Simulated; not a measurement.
Program: an electronic-structure code.

Input file:

```yaml
crystal:
  periodic: [false, false, false]
  atoms:
    - { symbol: S, position_ang: [0.054676, 1.866991, -0.499022] }
    - { symbol: C, position_ang: [-0.370496, 0.241562, 0.151871] }
    - { symbol: C, position_ang: [0.495757, -0.886584, 0.18204] }
    - { symbol: S, position_ang: [-1.169208, -1.263517, -0.56613] }
    - { symbol: H, position_ang: [0.625343, 1.700351, -1.677969] }
    - { symbol: H, position_ang: [-1.056284, 0.476233, 1.058481] }
    - { symbol: H, position_ang: [0.685843, -1.453989, 1.129761] }
    - { symbol: H, position_ang: [1.29309, -0.93597, -0.627513] }
basis:
  gaussian: { orbitals: def2-SVP }
hamiltonian:
  xc: pbe0
  dispersion: d4
md:
  timestep: 0.5
  n_steps: 25
  ensemble: nve_milne
  temperature: 1000.0
  initial_velocities: maxwell_boltzmann
  seed: 575115
  masses: [{ species: S, mass: 0.0 }]
```

Run as:

```bash
$ dft run input.yaml --threads 1 --pin off --max-ram 2048MiB --backend cpu --events-out ev --progress --plain --runs-dir out
```

**Question.** What happens when this is run?

**Answer.** The input was rejected before any iteration.

```
Error: invalid value for `md.masses[].mass`: must be finite and > 0; got 0 u
```

Cost: the PBE0-D4/def2-SVP dynamics run behind this (8 atoms in its input) lasted 0.03 s of wall time on one thread of Arm Neoverse V1. The host was shared, so the time is rough. The program was a development build.
